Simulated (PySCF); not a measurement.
PySCF job for N2, SMILES N#N (connectivity only; charge and spin as stated), charge +1, multiplicity 2, PBE/def2-TZVPD. Coordinates come from a B3LYP-D3(BJ)/def2-TZVPD optimisation.

```python
import numpy as np
from pyscf import gto, scf, dft, lo
from pyscf.data import radii
from pyscf.prop.polarizability import uks as pol

mol = gto.M(
    atom='''
    N     0.00000000    0.00000000   -0.55209349
    N     0.00000000    0.00000000    0.55209349
    ''',
    basis='def2-TZVPD',
    charge=1,
    spin=1,
    max_memory=1600,
    verbose=4,
)
mf = dft.UKS(mol, xc='pbe').density_fit(auxbasis='def2-universal-jkfit')
mf.grids.level = 3
mf.conv_tol = 1e-10
mf.max_cycle = 100
mf.kernel()
fine, coarse = mf.grids, dft.Grids(mol).set(level=1).build(with_non0tab=True)
for _ in range(3):  # follow internal instabilities
    mf.grids = coarse
    mo, _, stable, _ = mf.stability(return_status=True, nroots=4)
    mf.grids = fine
    if stable:
        break
    mf.kernel(mf.make_rdm1(mo, mf.mo_occ))
mf.analyze()

# [left out here: the lines that compute and print the populations, bond orders and multipoles]
```

Program output:

```
PySCF version 2.14.0

[INPUT] verbose = 4
[INPUT] num. atoms = 2
[INPUT] num. electrons = 13
[INPUT] charge = 1
[INPUT] spin (= nelec alpha-beta = 2S) = 1
[INPUT] symmetry False subgroup None
[INPUT] Mole.unit = angstrom
[INPUT] Symbol           X                Y                Z      unit          X                Y                Z       unit  Magmom
[INPUT]  1 N      0.000000000000   0.000000000000  -0.552093490000 AA    0.000000000000   0.000000000000  -1.043305491255 Bohr   0.0
[INPUT]  2 N      0.000000000000   0.000000000000   0.552093490000 AA    0.000000000000   0.000000000000   1.043305491255 Bohr   0.0

nuclear repulsion = 23.4830547767191
number of shells = 26
number of NR pGTOs = 104
number of NR cGTOs = 74
basis = def2-TZVPD
ecp = {}


[settings echo left out]
init E= -109.595708769372
  alpha nocc = 7  HOMO = -0.379504741634913  LUMO = -0.0588372434162674
  beta  nocc = 6  HOMO = -0.409346218059575  LUMO = -0.379504741634918

WARN: HOMO -0.379504741634913 >= LUMO -0.379504741634918

cycle= 1 E= -108.836496842197  delta_E= 0.759  |g|= 0.304  |ddm|= 0.965
  alpha nocc = 7  HOMO = -0.931529544271617  LUMO = -0.559991748752315
  beta  nocc = 6  HOMO = -0.922617090164195  LUMO = -0.859714965240229
  HOMO = -0.922617090164  LUMO = -0.85971496524  gap/eV = 1.71165
cycle= 2 E= -108.871704133015  delta_E= -0.0352  |g|= 0.201  |ddm|= 0.374
  alpha nocc = 7  HOMO = -0.842573317256377  LUMO = -0.469190407764294
  beta  nocc = 6  HOMO = -0.829711801643074  LUMO = -0.76611299534046
  HOMO = -0.829711801643  LUMO = -0.76611299534  gap/eV = 1.73061
cycle= 3 E= -108.887687140991  delta_E= -0.016  |g|= 0.0143  |ddm|= 0.122
  alpha nocc = 7  HOMO = -0.836940981589353  LUMO = -0.463436499017009
  beta  nocc = 6  HOMO = -0.825757228127764  LUMO = -0.757381632047743
  HOMO = -0.825757228128  LUMO = -0.757381632048  gap/eV = 1.86059
cycle= 4 E= -108.887751894038  delta_E= -6.48e-05  |g|= 0.00385  |ddm|= 0.0146
[...]
MO #14  energy= -0.031778982200075 | -0.0249023586786476 occ= 0 | 0
MO #15  energy= -0.0164172227118617 | -0.0138051907645491 occ= 0 | 0
MO #16  energy= -0.0164172209896855 | -0.0138051896738721 occ= 0 | 0
MO #17  energy= 0.0341213556046863 | 0.0446151060497634 occ= 0 | 0
MO #18  energy= 0.0341213556047033 | 0.0446151060497853 occ= 0 | 0
MO #19  energy= 0.060071401894525  | 0.0842934958489252 occ= 0 | 0
MO #20  energy= 0.159090454886599  | 0.169169976813479  occ= 0 | 0
MO #21  energy= 0.159090454886642  | 0.169169976813496  occ= 0 | 0
MO #22  energy= 0.173665910038076  | 0.180352898508008  occ= 0 | 0
MO #23  energy= 0.173665913101018  | 0.180352901352808  occ= 0 | 0
MO #24  energy= 0.183340653855946  | 0.195488560963594  occ= 0 | 0
MO #25  energy= 0.216511221779761  | 0.234561194958495  occ= 0 | 0
MO #26  energy= 0.302757251936093  | 0.341130652881375  occ= 0 | 0
MO #27  energy= 0.374433396682928  | 0.38456590838523   occ= 0 | 0
MO #28  energy= 0.450703178884834  | 0.457976169409906  occ= 0 | 0
MO #29  energy= 0.450703178885028  | 0.457976169410131  occ= 0 | 0
MO #30  energy= 0.687530674519057  | 0.694045062304693  occ= 0 | 0
MO #31  energy= 0.689559484680133  | 0.694045087049455  occ= 0 | 0
MO #32  energy= 0.689559524726984  | 0.696987755498239  occ= 0 | 0
MO #33  energy= 0.795802043541411  | 0.827935990170727  occ= 0 | 0
MO #34  energy= 0.795802043541457  | 0.827935990170776  occ= 0 | 0
MO #35  energy= 1.03786081801775   | 1.05039022404533   occ= 0 | 0
MO #36  energy= 1.03786090655763   | 1.05039029629849   occ= 0 | 0
MO #37  energy= 1.08906486605325   | 1.12604089275884   occ= 0 | 0
MO #38  energy= 1.24242687978223   | 1.27670207407882   occ= 0 | 0
MO #39  energy= 1.24242687978225   | 1.27670207407884   occ= 0 | 0
MO #40  energy= 1.45521789056199   | 1.49969088767926   occ= 0 | 0
MO #41  energy= 1.48879672815124   | 1.49969088767927   occ= 0 | 0
MO #42  energy= 1.48879672815124   | 1.51450431468336   occ= 0 | 0
MO #43  energy= 1.67602716169939   | 1.72341348961482   occ= 0 | 0
MO #44  energy= 1.98342127018651   | 2.01274927406981   occ= 0 | 0
MO #45  energy= 2.04857658325079   | 2.05626397418802   occ= 0 | 0
MO #46  energy= 2.04857658325087   | 2.0562639741881    occ= 0 | 0
MO #47  energy= 2.18007815217084   | 2.20765247658612   occ= 0 | 0
MO #48  energy= 2.46933736601635   | 2.4929608810993    occ= 0 | 0
MO #49  energy= 2.98270394832071   | 3.00901303037989   occ= 0 | 0
MO #50  energy= 2.98270425205666   | 3.00901334159148   occ= 0 | 0
MO #51  energy= 3.11057476547953   | 3.11787773123733   occ= 0 | 0
MO #52  energy= 3.11057476547954   | 3.11787773123735   occ= 0 | 0
MO #53  energy= 3.18616070401144   | 3.22079717310714   occ= 0 | 0
MO #54  energy= 3.18616070401148   | 3.22079717310717   occ= 0 | 0
MO #55  energy= 3.57528789541594   | 3.58477585987092   occ= 0 | 0
MO #56  energy= 3.57528789541595   | 3.58477585987096   occ= 0 | 0
MO #57  energy= 3.59626727613819   | 3.65686955510719   occ= 0 | 0
MO #58  energy= 3.97825204341577   | 3.99403201265513   occ= 0 | 0
MO #59  energy= 3.97825204341579   | 3.99403549988733   occ= 0 | 0
MO #60  energy= 3.97912782979135   | 4.04700324326467   occ= 0 | 0
MO #61  energy= 3.97913133435294   | 4.0470032432647    occ= 0 | 0
MO #62  energy= 4.09914166047134   | 4.11048048614217   occ= 0 | 0
MO #63  energy= 4.09914521795322   | 4.11048396383562   occ= 0 | 0
MO #64  energy= 4.37685261160918   | 4.41104509612869   occ= 0 | 0
MO #65  energy= 4.37685304998901   | 4.4110454420524    occ= 0 | 0
MO #66  energy= 4.47432710273395   | 4.53662566111093   occ= 0 | 0
MO #67  energy= 4.47432710273397   | 4.53662566111096   occ= 0 | 0
MO #68  energy= 4.48007060442631   | 4.55166829224932   occ= 0 | 0
MO #69  energy= 5.54886498759003   | 5.61509699954098   occ= 0 | 0
MO #70  energy= 5.73560522337211   | 5.7752360016455    occ= 0 | 0
MO #71  energy= 5.73560522337218   | 5.77523600164556   occ= 0 | 0
MO #72  energy= 6.08299932867932   | 6.13817447147785   occ= 0 | 0
MO #73  energy= 30.8364918497054   | 30.8512582672316   occ= 0 | 0
MO #74  energy= 31.5546900917108   | 31.5697331390764   occ= 0 | 0

To work with the spin densities directly, `use mulliken_meta_spin()` only printing them here.

 ** Mulliken spin pop alpha/beta on meta-lowdin orthogonal AOs **
 ** Mulliken Spin Density (per AO)  **
spin_pop of  0 N 1s       -0.00000
spin_pop of  0 N 2s        0.14481
spin_pop of  0 N 3s        0.00183
spin_pop of  0 N 4s        0.00012
spin_pop of  0 N 5s        0.00017
spin_pop of  0 N 6s        0.00001
spin_pop of  0 N 2px       0.00028
spin_pop of  0 N 2py       0.00028
spin_pop of  0 N 2pz       0.34503
spin_pop of  0 N 3px       0.00043
spin_pop of  0 N 3py       0.00043
spin_pop of  0 N 3pz       0.00389
spin_pop of  0 N 4px       0.00000
spin_pop of  0 N 4py       0.00000
spin_pop of  0 N 4pz       0.00033
spin_pop of  0 N 3dxy     -0.00000
spin_pop of  0 N 3dyz     -0.00080
spin_pop of  0 N 3dz^2     0.00272
spin_pop of  0 N 3dxz     -0.00080
spin_pop of  0 N 3dx2-y2    0.00000
spin_pop of  0 N 4dxy     -0.00000
spin_pop of  0 N 4dyz      0.00001
spin_pop of  0 N 4dz^2     0.00024
spin_pop of  0 N 4dxz      0.00001
spin_pop of  0 N 4dx2-y2    0.00000
spin_pop of  0 N 5dxy     -0.00000
spin_pop of  0 N 5dyz     -0.00002
spin_pop of  0 N 5dz^2     0.00029
spin_pop of  0 N 5dxz     -0.00002
spin_pop of  0 N 5dx2-y2    0.00000
spin_pop of  0 N 4f-3     -0.00000
spin_pop of  0 N 4f-2     -0.00000
spin_pop of  0 N 4f-1      0.00009
spin_pop of  0 N 4f+0      0.00057
spin_pop of  0 N 4f+1      0.00009
spin_pop of  0 N 4f+2     -0.00000
spin_pop of  0 N 4f+3     -0.00000
spin_pop of  1 N 1s       -0.00000
spin_pop of  1 N 2s        0.14481
spin_pop of  1 N 3s        0.00183
spin_pop of  1 N 4s        0.00012
spin_pop of  1 N 5s        0.00017
spin_pop of  1 N 6s        0.00001
spin_pop of  1 N 2px       0.00028
spin_pop of  1 N 2py       0.00028
spin_pop of  1 N 2pz       0.34503
spin_pop of  1 N 3px       0.00043
spin_pop of  1 N 3py       0.00043
spin_pop of  1 N 3pz       0.00389
spin_pop of  1 N 4px       0.00000
spin_pop of  1 N 4py       0.00000
spin_pop of  1 N 4pz       0.00033
spin_pop of  1 N 3dxy      0.00000
spin_pop of  1 N 3dyz     -0.00080
spin_pop of  1 N 3dz^2     0.00272
spin_pop of  1 N 3dxz     -0.00080
spin_pop of  1 N 3dx2-y2    0.00000
spin_pop of  1 N 4dxy     -0.00000
spin_pop of  1 N 4dyz      0.00001
spin_pop of  1 N 4dz^2     0.00024
spin_pop of  1 N 4dxz      0.00001
spin_pop of  1 N 4dx2-y2   -0.00000
spin_pop of  1 N 5dxy     -0.00000
spin_pop of  1 N 5dyz     -0.00002
spin_pop of  1 N 5dz^2     0.00029
spin_pop of  1 N 5dxz     -0.00002
spin_pop of  1 N 5dx2-y2    0.00000
spin_pop of  1 N 4f-3     -0.00000
spin_pop of  1 N 4f-2     -0.00000
spin_pop of  1 N 4f-1      0.00009
spin_pop of  1 N 4f+0      0.00057
spin_pop of  1 N 4f+1      0.00009
spin_pop of  1 N 4f+2     -0.00000
spin_pop of  1 N 4f+3     -0.00000
 ** Mulliken Spin Density (per atom)  **
spin density of  0 N =      0.50000
spin density of  1 N =      0.50000
 ** Mulliken pop alpha/beta on meta-lowdin orthogonal AOs **
 ** Mulliken pop       alpha | beta **
pop of  0 N 1s        0.99994 | 0.99994
pop of  0 N 2s        0.79950 | 0.65469
pop of  0 N 3s        0.00712 | 0.00529
pop of  0 N 4s        0.00014 | 0.00003
pop of  0 N 5s        0.00024 | 0.00006
pop of  0 N 6s        0.00004 | 0.00003
pop of  0 N 2px       0.49271 | 0.49242
pop of  0 N 2py       0.49271 | 0.49242
pop of  0 N 2pz       0.67765 | 0.33262
pop of  0 N 3px       0.00474 | 0.00431
pop of  0 N 3py       0.00474 | 0.00431
pop of  0 N 3pz       0.00667 | 0.00278
pop of  0 N 4px       0.00012 | 0.00012
pop of  0 N 4py       0.00012 | 0.00012
pop of  0 N 4pz       0.00041 | 0.00008
pop of  0 N 3dxy      0.00000 | 0.00000
pop of  0 N 3dyz      0.00173 | 0.00253
pop of  0 N 3dz^2     0.00639 | 0.00367
pop of  0 N 3dxz      0.00173 | 0.00253
pop of  0 N 3dx2-y2    0.00000 | 0.00000
pop of  0 N 4dxy      0.00000 | 0.00000
pop of  0 N 4dyz      0.00006 | 0.00005
pop of  0 N 4dz^2     0.00048 | 0.00024
pop of  0 N 4dxz      0.00006 | 0.00005
pop of  0 N 4dx2-y2    0.00000 | 0.00000
pop of  0 N 5dxy      0.00000 | 0.00000
pop of  0 N 5dyz      0.00031 | 0.00033
pop of  0 N 5dz^2     0.00033 | 0.00005
pop of  0 N 5dxz      0.00031 | 0.00033
pop of  0 N 5dx2-y2    0.00000 | 0.00000
pop of  0 N 4f-3      0.00000 | 0.00000
pop of  0 N 4f-2      0.00000 | 0.00000
pop of  0 N 4f-1      0.00033 | 0.00024
pop of  0 N 4f+0      0.00109 | 0.00051
pop of  0 N 4f+1      0.00033 | 0.00024
pop of  0 N 4f+2      0.00000 | 0.00000
pop of  0 N 4f+3      0.00000 | 0.00000
pop of  1 N 1s        0.99994 | 0.99994
pop of  1 N 2s        0.79950 | 0.65469
pop of  1 N 3s        0.00712 | 0.00529
pop of  1 N 4s        0.00014 | 0.00003
pop of  1 N 5s        0.00024 | 0.00006
pop of  1 N 6s        0.00004 | 0.00003
pop of  1 N 2px       0.49271 | 0.49242
pop of  1 N 2py       0.49271 | 0.49242
pop of  1 N 2pz       0.67765 | 0.33262
pop of  1 N 3px       0.00474 | 0.00431
pop of  1 N 3py       0.00474 | 0.00431
pop of  1 N 3pz       0.00667 | 0.00278
pop of  1 N 4px       0.00012 | 0.00012
pop of  1 N 4py       0.00012 | 0.00012
pop of  1 N 4pz       0.00041 | 0.00008
pop of  1 N 3dxy      0.00000 | 0.00000
pop of  1 N 3dyz      0.00173 | 0.00253
pop of  1 N 3dz^2     0.00639 | 0.00367
pop of  1 N 3dxz      0.00173 | 0.00253
pop of  1 N 3dx2-y2    0.00000 | 0.00000
pop of  1 N 4dxy      0.00000 | 0.00000
pop of  1 N 4dyz      0.00006 | 0.00005
pop of  1 N 4dz^2     0.00048 | 0.00024
pop of  1 N 4dxz      0.00006 | 0.00005
pop of  1 N 4dx2-y2    0.00000 | 0.00000
pop of  1 N 5dxy      0.00000 | 0.00000
pop of  1 N 5dyz      0.00031 | 0.00033
pop of  1 N 5dz^2     0.00033 | 0.00005
pop of  1 N 5dxz      0.00031 | 0.00033
pop of  1 N 5dx2-y2    0.00000 | 0.00000
pop of  1 N 4f-3      0.00000 | 0.00000
pop of  1 N 4f-2      0.00000 | 0.00000
pop of  1 N 4f-1      0.00033 | 0.00024
pop of  1 N 4f+0      0.00109 | 0.00051
pop of  1 N 4f+1      0.00033 | 0.00024
pop of  1 N 4f+2      0.00000 | 0.00000
pop of  1 N 4f+3      0.00000 | 0.00000
In total             7.00000 | 6.00000
 [note: PySCF takes these on meta-Lowdin orbitals]
 ** Mulliken atomic charges   ( Nelec_alpha | Nelec_beta ) **
charge of  0N =      0.50000  (     3.50000      3.00000 )
charge of  1N =      0.50000  (     3.50000      3.00000 )

WARN: System has nonzero charge 1; the dipole moment is origin-dependent.
Location of origin: [0. 0. 0.]

Dipole moment(X, Y, Z, Debye): -0.00000, -0.00000, -0.00000
Mulliken charges [0.5 0.5] spin [0.5 0.5]
lowdin charges [0.5 0.5] spin [0.5 0.5]
meta_lowdin charges [0.5 0.5] spin [0.5 0.5]
bond order N1-N2: Mayer 3.195, Wiberg (Lowdin) 4.003
dipole / D [-0. -0. -0.] traceless quadrupole (Buckingham) / D A [[-1.1822  0.     -0.    ]
 [ 0.     -1.1822  0.    ]
 [-0.      0.      2.3644]]
ESP charges [0.5 0.5]
Isotropic polarizability 12.0125089654
Polarizability anisotropy 7.84676956011
```

The run converged.
